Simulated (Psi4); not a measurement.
**B3LYP/cc-pVDZ run of C2H2F4 (norflurane)**

Aim: the vertical singlet–triplet gap of C2H2F4 (norflurane) at B3LYP/cc-pVDZ, from 2 runs. 

Program for the calculation: Psi4 1.11.

2 further runs of the same task are left out: 2 set aside as unsound or not needed.

### 1 Starting point

C2H2F4 has 8 atoms, charge 0, and is taken as a singlet. As SMILES, `FCC(F)(F)F`. The coordinates come from a PBE0-D4/def2-TZVP relaxation.

Bond lengths: F1–C2 1.364 Å, C2–C3 1.514 Å, C3–F4 1.332 Å, C3–F5 1.339 Å, C3–F6 1.332 Å, C2–H7 1.092 Å, C2–H8 1.092 Å. Some angles: F1–C2–C3 109.8°, C2–C3–F4 111.9°, C2–C3–F5 108.9°, C2–C3–F6 111.9°, F4–C3–F5 108.1°, F4–C3–F6 107.9°, F5–C3–F6 108.1°, F1–C2–H7 109.7°, F1–C2–H8 109.7°, C3–C2–H7 108.6°.

### 2 Energy and gradient at B3LYP/cc-pVDZ

File c2h2f4.inp:

```
memory 1.6 GB

molecule mol {
  0 1
  F     -0.224600    -1.506500     0.915200
  C     -0.211200    -0.737800    -0.211700
  C      0.211200     0.674300     0.135500
  F      1.434400     0.711300     0.662400
  F      0.217100     1.411800    -0.982100
  F     -0.624600     1.243600     1.002900
  H      0.502000    -1.148600    -0.930100
  H     -1.212300    -0.705100    -0.647900
  units angstrom
  symmetry c1
}

set globals {
  basis cc-pVDZ
  reference rks
  puream true
  e_convergence 1e-09
  d_convergence 1e-08
  scf_type pk
  dft_radial_points 99
  dft_spherical_points 590
}

e_tot, wfn = gradient('b3lyp', return_wfn=True)
```

The run is started by

```sh
$ psi4 c2h2f4.inp c2h2f4.out -n 1
```

c2h2f4.out:

```text
[...]
  Running in c1 symmetry.
[...]
  Nuclear repulsion =  273.039960987056929
[...]
  Multiplicity = 1
[...]
  Nalpha       = 25
  Nbeta        = 25
[...]
    Number of basis functions: 94
[...]
   @RKS iter   1:  -476.69139223002514   -1.86439e-01   5.79787e-03 DIIS/ADIIS
[...]
   @RKS iter  11:  -476.80126734883805   -1.79057e-11   3.78655e-09 DIIS
[...]
    Orbital Energies [Eh]
    ---------------------
    Doubly Occupied:
       1A    -24.737937     2A    -24.735060     3A    -24.735031
       4A    -24.705126     5A    -10.434849     6A    -10.292646
       7A     -1.328651     8A     -1.238710     9A     -1.236403
      10A     -1.223680    11A     -0.790565    12A     -0.679870
      13A     -0.604542    14A     -0.604019    15A     -0.580453
      16A     -0.517401    17A     -0.515677    18A     -0.472175
      19A     -0.471489    20A     -0.444540    21A     -0.432151
      22A     -0.430877    23A     -0.412793    24A     -0.369457
      25A     -0.359920
[...]
  @RKS Final Energy:  -476.80126734883805
   => Energetics <=
    Nuclear Repulsion Energy =            273.0399609870569293
    One-Electron Energy =               -1203.9331869626525986
    Two-Electron Energy =                 497.3707347155242928
    DFT Exchange-Correlation Energy =     -43.2787760887666622
    Empirical Dispersion Energy =           0.0000000000000000
    VV10 Nonlocal Energy =                  0.0000000000000000
    Total Energy =                       -476.8012673488380528
[...]
 Multipole Moments:
 ------------------------------------------------------------------------------------
     Multipole            Electronic (a.u.)      Nuclear  (a.u.)        Total (a.u.)
 ------------------------------------------------------------------------------------
 L = 1.  Multiply by 2.5417464519 to convert [e a0] to [Debye]
 Dipole X            :          0.9710338           -1.1523862           -0.1813524
 Dipole Y            :          2.5769855           -2.8838426           -0.3068570
 Dipole Z            :          1.8497750           -2.4686435           -0.6188685
 Magnitude           :                                                    0.7141765
[...]
  -Total Gradient:
     Atom            X                  Y                   Z
    ------   -----------------  -----------------  -----------------
       1        0.000133760877     0.006322644538    -0.009079831688
       2       -0.000714967697    -0.003430940453     0.000870623265
       3        0.002375784607     0.007826878707     0.002394316593
       4       -0.011594280129    -0.000006031337    -0.004962943242
       5       -0.000064879800    -0.007095334741     0.010678974697
       6        0.008117906777    -0.005102091338    -0.008224705204
       7       -0.003651837542     0.001905233193     0.004910041119
       8        0.005396600776    -0.000431775128     0.003418040902
[...]
```

It took 29 s on 1 thread of Intel Xeon Platinum 8488C (Sapphire Rapids), shared host; peak memory 0.89 GiB.

### 3 The triplet: a single-point energy at UB3LYP/cc-pVDZ

File input.in:

```
memory 1600 MB

molecule geom {
  0 3
  F     -0.224600    -1.506500     0.915200
  C     -0.211200    -0.737800    -0.211700
  C      0.211200     0.674300     0.135500
  F      1.434400     0.711300     0.662400
  F      0.217100     1.411800    -0.982100
  F     -0.624600     1.243600     1.002900
  H      0.502000    -1.148600    -0.930100
  H     -1.212300    -0.705100    -0.647900
  units angstrom
  symmetry c1
}

set {
  reference uks
  puream true
  e_convergence 1e-09
  d_convergence 1e-08
  scf_type pk
  dft_radial_points 99
  dft_spherical_points 590
  maxiter 200
}

E, wfn = energy("b3lyp/cc-pVDZ", return_wfn=True)
oeprop(wfn, "MULLIKEN_CHARGES", "DIPOLE", "WIBERG_LOWDIN_INDICES")
```

The run is started by

```sh
$ psi4 input.in input.out -n 1
```

input.out:

```text
[...]
  Running in c1 symmetry.
[...]
  Nuclear repulsion =  273.039960987056929
[...]
  Multiplicity = 3
[...]
  Nalpha       = 26
  Nbeta        = 24
[...]
    Number of basis functions: 94
[...]
   @UKS iter   1:  -476.32004341554625    1.84910e-01   5.85220e-03 DIIS/ADIIS
[...]
   @UKS iter  18:  -476.45420024212541   -2.55795e-12   6.39156e-09 DIIS
[...]
   @S^2 Observed:                2.003281437E+00
[...]
    Orbital Energies [Eh]
    ---------------------
    Alpha Occupied:
       1A    -24.765063     2A    -24.751504     3A    -24.751487
       4A    -24.746758     5A    -10.456827     6A    -10.284962
       7A     -1.343126     8A     -1.282037     9A     -1.252510
      10A     -1.250987    11A     -0.819656    12A     -0.695098
      13A     -0.624368    14A     -0.619535    15A     -0.610238
      16A     -0.557636    17A     -0.535201    18A     -0.496884
      19A     -0.486739    20A     -0.486159    21A     -0.448331
      22A     -0.446605    23A     -0.425371    24A     -0.403770
      25A     -0.394356    26A     -0.022113
    Alpha Virtual:
[...]
  @UKS Final Energy:  -476.45420024212541
   => Energetics <=
    Nuclear Repulsion Energy =            273.0399609870569293
    One-Electron Energy =               -1202.9509417227591257
    Two-Electron Energy =                 496.6718629128858993
    DFT Exchange-Correlation Energy =     -43.2150824193090983
    Empirical Dispersion Energy =           0.0000000000000000
    VV10 Nonlocal Energy =                  0.0000000000000000
    Total Energy =                       -476.4542002421254097
[...]
 Multipole Moments:
 ------------------------------------------------------------------------------------
     Multipole            Electronic (a.u.)      Nuclear  (a.u.)        Total (a.u.)
 ------------------------------------------------------------------------------------
 L = 1.  Multiply by 2.5417464519 to convert [e a0] to [Debye]
 Dipole X            :          1.0634220           -1.1523862           -0.0889642
 Dipole Y            :          2.7730828           -2.8838426           -0.1107598
 Dipole Z            :          2.1025030           -2.4686435           -0.3661405
 Magnitude           :                                                    0.3927355
[...]
  Mulliken Charges: (a.u.)
   Center  Symbol    Alpha    Beta     Spin     Total
       1     F     4.72401  4.26359  0.46042  0.01240
       2     C     3.35508  2.66845  0.68664 -0.02353
       3     C     3.01538  2.64825  0.36713  0.33637
       4     F     4.59944  4.51424  0.08520 -0.11367
       5     F     4.62026  4.50152  0.11875 -0.12178
       6     F     4.59940  4.51424  0.08516 -0.11364
       7     H     0.54311  0.44494  0.09817  0.01195
       8     H     0.54332  0.44478  0.09854  0.01191
   Total alpha = 26.00000, Total beta = 24.00000, Total charge =  0.00000
[...]
```

It took 39 s on 1 thread of Intel Xeon Platinum 8488C (Sapphire Rapids), shared host; peak memory 0.88 GiB.

### 4 Outcome

At B3LYP/cc-pVDZ:

| quantity | value |
| --- | --- |
| singlet: total energy | -476.80127 Eh |
| singlet: dipole moment | 1.82 D |
| singlet: HOMO energy | -9.79 eV |
| singlet: LUMO energy | 1.61 eV |
| singlet: HOMO–LUMO gap | 11.41 eV |
| singlet: largest force on an atom | 0.659 eV/Å |
| triplet: total energy | -476.45420 Eh |
| triplet: dipole moment | 1.00 D |
| triplet: HOMO energy (highest over α and β) | -0.60 eV |
| triplet: ⟨S²⟩ | 2.003 |
| vertical energy of the triplet above the singlet | 9.444 eV |

At this shape the triplet lies 9.44 eV (218 kcal/mol) above the singlet. The largest force (singlet) is 0.66 eV/Å: the shape isn't a stationary point for this species at this level. Mulliken charges (triplet) run from -0.12 on F5 to +0.34 on C3; they depend strongly on the basis.
